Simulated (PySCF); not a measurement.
Predicted microwave data (PBE0-D3(BJ)/def2-SVP geometry optimisation, gas phase (PySCF 2.14.0)) for one isomer of C2H3Cl2 (doublet):

```
Rotational constants : A = 6596, B = 3310, C = 2249 MHz
Dipole components    : |μa| = 0.00 D, |μb| = 1.49 D, |μc| = 0.27 D
Inertial defect      : -4.56 u·Å²
κ                    : -0.51
```

Question: Which candidate fits, each taken in the one conformer that was computed?
A. `[CH2:1][CH:2]([Cl:3])[Cl:4]` (doublet state) with H–C1–C2–Cl3 77° and -90°
B. `C[C](Cl)Cl` [radical]
C. `[Cl:1][CH:2][CH2:3][Cl:4]` (doublet state) with Cl1–C2–C3–Cl4 -81°

Answer: B. It is C[C](Cl)Cl, an asymmetric top, point group Cs. The candidates at the same level (rigid rotor, commonest isotopes):

| SMILES | A (MHz) | B (MHz) | C (MHz) | μa (D) | μb (D) | μc (D) | Δ (u·Å²) | point group | rotor |
| --- | --- | --- | --- | --- | --- | --- | --- | --- | --- |
| C[C](Cl)Cl | 6596 | 3310 | 2249 | 0.00 | 1.49 | 0.27 | -4.56 | Cs | asymmetric top |
| [CH2]C(Cl)Cl | 6899 | 3190 | 2316 | 0.06 | 1.74 | 0.73 | -13.51 | – | asymmetric top |
| Cl[CH]CCl | 12593 | 2021 | 1845 | 0.51 | 1.73 | 0.02 | -16.32 | – | near-prolate asymmetric top |

`Cl[CH]CCl` has A 91 % too high; `[CH2]C(Cl)Cl` has A 5 % too high. In the right answer the mirror of this Cs structure is the bc plane, so μa vanishes by symmetry. No structure here is proved a minimum.

Timing: 3 timed runs behind this (PBE0-D3(BJ)/def2-SVP geometry optimisation; inputs of 7 atoms) took 13 to 29 s of wall time each, on one thread (processor not recorded).
